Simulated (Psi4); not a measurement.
# C3H8O (methoxyethane): M06-2X/6-31G(d) (spherical functions)

Aim: the vertical singlet–triplet gap of C3H8O (methoxyethane) at M06-2X/6-31G* (spherical functions), from 2 runs. 

The calculation is run with Psi4 1.11.

1 further run of the same task is left out (set aside as unsound or not needed).

## (1) Starting point

C3H8O has 12 atoms, charge 0, and is taken as a singlet. SMILES: `CCOC`. Geometry: relaxed at PBE0-D4/def2-TZVP. This is one conformer, not always the lowest.

Bond lengths: C1–C2 1.507 Å, C2–O3 1.405 Å, O3–C4 1.399 Å, C1–H5 1.092 Å, C1–H6 1.092 Å, C1–H7 1.092 Å, C2–H8 1.102 Å, C2–H9 1.102 Å, C4–H10 1.090 Å, C4–H11 1.100 Å, C4–H12 1.100 Å. Some angles: C1–C2–O3 108.9°, C2–O3–C4 112.4°, C1–C2–H8 110.6°, C1–C2–H9 110.6°, O3–C2–H8 109.9°, O3–C2–H9 109.9°, C2–C1–H5 110.6°, C2–C1–H6 110.6°, C2–C1–H7 110.4°, O3–C4–H10 107.7°.

## (2) Energy and gradient at M06-2X/6-31G(d) (spherical functions)

input.dat

```
memory 1600 mb

molecule m {
  0 1
  C     -1.552400     0.504300     0.733800
  C     -0.424200    -0.307900     0.152000
  O      0.626400     0.556900    -0.197600
  C      1.717300    -0.124000    -0.747300
  H     -1.913800     1.234400     0.007100
  H     -1.218500     1.042600     1.623000
  H     -2.383900    -0.145800     1.014400
  H     -0.764400    -0.862800    -0.737000
  H     -0.068400    -1.054400     0.880100
  H      2.482200     0.614500    -0.988900
  H      2.138100    -0.852700    -0.039400
  H      1.438600    -0.660100    -1.666100
  symmetry c1
  no_reorient
  no_com
}

set basis 6-31G*
set puream true
set e_convergence 1e-09
set d_convergence 1e-08
set scf_type pk
set dft_radial_points 99
set dft_spherical_points 590

e_tot, wfn = gradient('m06-2x', return_wfn=True)
oeprop(wfn, 'WIBERG_LOWDIN_INDICES', 'QUADRUPOLE', 'MAYER_INDICES', title='M06-2X')
```

Run with:

```
psi4 -n 1 input.dat output.dat
```

output.dat:

```text
[...]
  Running in c1 symmetry.
[...]
  Nuclear repulsion =  134.219734989060754
[...]
  Multiplicity = 1
[...]
  Nalpha       = 17
  Nbeta        = 17
[...]
    Number of basis functions: 72
[...]
   @RKS iter   1:  -194.06765314997017   -4.32656e-01   7.88571e-03 DIIS/ADIIS
[...]
   @RKS iter  11:  -194.23852470960136   -3.95062e-12   6.23876e-09 DIIS
[...]
  @RKS Final Energy:  -194.23852470960136
   => Energetics <=
    Nuclear Repulsion Energy =            134.2197349890607541
    One-Electron Energy =                -528.1404868497428424
    Two-Electron Energy =                 213.0868007741331951
    DFT Exchange-Correlation Energy =     -13.4045736230524479
    Empirical Dispersion Energy =           0.0000000000000000
    VV10 Nonlocal Energy =                  0.0000000000000000
    Total Energy =                       -194.2385247096013643
[...]
  -Total Gradient:
     Atom            X                  Y                   Z
    ------   -----------------  -----------------  -----------------
       1        0.003280066932    -0.002307812874    -0.001740003687
       2       -0.003040582622     0.003558789153     0.001721009257
       3        0.000760887611    -0.003242119544    -0.000710905289
       4       -0.000899142439     0.001034473834     0.000546600356
       5       -0.000116289025    -0.000609682246     0.000833099214
       6       -0.000706768884    -0.000416727187    -0.000548696182
       7        0.000804874015     0.000560708937    -0.000281395672
       8        0.000293634196     0.000518520385     0.000613426674
       9       -0.000178001310     0.000655027689    -0.000516936479
      10       -0.000401573725    -0.000860017858     0.000060149106
      11       -0.000137071144     0.000623745592    -0.000562125126
      12        0.000360921021     0.000487446714     0.000577079826
[...]
 Multipole Moments:
 ------------------------------------------------------------------------------------
     Multipole            Electronic (a.u.)      Nuclear  (a.u.)        Total (a.u.)
 ------------------------------------------------------------------------------------
 L = 1.  Multiply by 2.5417464519 to convert [e a0] to [Debye]
 Dipole X            :         -5.9851893            5.9815501           -0.0036392
 Dipole Y            :         -8.4089210            7.9468653           -0.4620557
 Dipole Z            :          1.1877388           -1.2407942           -0.0530553
 Magnitude           :                                                    0.4651060
 L = 2.  Multiply by 1.3450342976 to convert [e a0^2] to [Debye ang]
 Quadrupole XX       :       -234.2672904          216.3878736          -17.8794168
 Quadrupole XY       :         21.7375491          -22.1462068           -0.4086577
[...]
```

Run time: 30 s. Hardware: 1 thread of Intel Xeon 6975P-C (Granite Rapids), shared host; peak memory 1 GiB.

## (3) The triplet: a single-point energy at UM06-2X/6-31G(d) (spherical functions)

run.py

```python
import psi4

psi4.set_memory(1600000000)
psi4.set_num_threads(1)
psi4.set_output_file('run.log', False)

mol = psi4.geometry("""
0 3
C     -2.93361084     0.95298888     1.38668103
C     -0.80162182    -0.58184667     0.28723837
O      1.18372444     1.05238848    -0.37340988
C      3.24522667    -0.23432604    -1.41219233
H     -3.61655786     2.33267793     0.01341706
H     -2.30263128     1.97022846     3.06702550
H     -4.50491811    -0.27552207     1.91693818
H     -1.44450665    -1.63045570    -1.39272815
H     -0.12925727    -1.99252723     1.66314796
H      4.69067819     1.16123670    -1.86875016
H      4.04042343    -1.61136947    -0.07445521
H      2.71856000    -1.24740821    -3.14847270
units au
symmetry c1
no_reorient
no_com
""")

psi4.set_options({
    'reference': 'uks',
    'puream': True,
    'e_convergence': 1e-09,
    'd_convergence': 1e-08,
    'scf_type': 'pk',
    'dft_radial_points': 99,
    'dft_spherical_points': 590,
    'maxiter': 100,
})

e_tot, wfn = psi4.energy('m06-2x/6-31G*', return_wfn=True)
psi4.oeprop(wfn, 'LOWDIN_CHARGES', 'QUADRUPOLE', 'WIBERG_LOWDIN_INDICES')
print('E =', round(e_tot, 9))
```

Run with:

```
python run.py
```

run.log:

```text
[...]
  Running in c1 symmetry.
[...]
  Nuclear repulsion =  134.219735086248534
[...]
  Multiplicity = 3
[...]
  Nalpha       = 18
  Nbeta        = 16
[...]
    Number of basis functions: 72
[...]
   @UKS iter   1:  -193.74587890019075   -1.10882e-01   7.75276e-03 ADIIS/DIIS
[...]
   @UKS iter  20:  -193.92798313445536   -3.35376e-12   5.12547e-09 DIIS
[...]
   @S^2 Observed:                2.004172546E+00
[...]
    Orbital Energies [Eh]
    ---------------------
    Alpha Occupied:
       1A    -19.787415     2A    -10.585556     3A    -10.578516
       4A    -10.529898     5A     -1.282014     6A     -0.888054
       7A     -0.792217     8A     -0.724588     9A     -0.640539
      10A     -0.615691    11A     -0.578513    12A     -0.508342
      13A     -0.461841    14A     -0.445262    15A     -0.443128
      16A     -0.430864    17A     -0.408446    18A     -0.008103
    Alpha Virtual:
      19A      0.153260    20A      0.165382    21A      0.180150
      22A      0.201229    23A      0.212032    24A      0.221925
      25A      0.222148    26A      0.234468    27A      0.242368
[...]
  @UKS Final Energy:  -193.92798313445536
   => Energetics <=
    Nuclear Repulsion Energy =            134.2197350862485337
    One-Electron Energy =                -526.6580668018417555
    Two-Electron Energy =                 211.8700122198203246
    DFT Exchange-Correlation Energy =     -13.3596636386824592
    Empirical Dispersion Energy =           0.0000000000000000
    VV10 Nonlocal Energy =                  0.0000000000000000
    Total Energy =                       -193.9279831344553600
[...]
 Multipole Moments:
 ------------------------------------------------------------------------------------
     Multipole            Electronic (a.u.)      Nuclear  (a.u.)        Total (a.u.)
 ------------------------------------------------------------------------------------
 L = 1.  Multiply by 2.5417464519 to convert [e a0] to [Debye]
 Dipole X            :         -5.9919103            5.9815500           -0.0103603
 Dipole Y            :         -7.9520747            7.9468653           -0.0052094
 Dipole Z            :          1.2443664           -1.2407941            0.0035723
 Magnitude           :                                                    0.0121341
 L = 2.  Multiply by 1.3450342976 to convert [e a0^2] to [Debye ang]
 Quadrupole XX       :       -236.4049187          216.3878734          -20.0170454
 Quadrupole XY       :         22.1342571          -22.1462068           -0.0119497
[...]
```

The script printed:

```text
E = -193.927983134
```

It took 63 s on 1 thread of Intel Xeon 6975P-C (Granite Rapids), shared host; peak memory 1 GiB.

## (4) Summary of results

At M06-2X/6-31G* (spherical functions):

| quantity | value |
| --- | --- |
| singlet: total energy | -194.23852 Eh |
| singlet: dipole moment | 1.18 D |
| singlet: HOMO energy | -8.71 eV |
| singlet: LUMO energy | 3.71 eV |
| singlet: HOMO–LUMO gap | 12.42 eV |
| singlet: largest force on an atom | 0.256 eV/Å |
| triplet: total energy | -193.92798 Eh |
| triplet: dipole moment | 0.03 D |
| triplet: HOMO energy (highest over α and β) | -0.22 eV |
| triplet: ⟨S²⟩ | 2.004 |
| vertical energy of the triplet above the singlet | 8.450 eV |

In words: At this shape the triplet lies 8.45 eV (195 kcal/mol) above the singlet. The largest force (singlet) is 0.26 eV/Å: the shape isn't a stationary point for this species at this level.
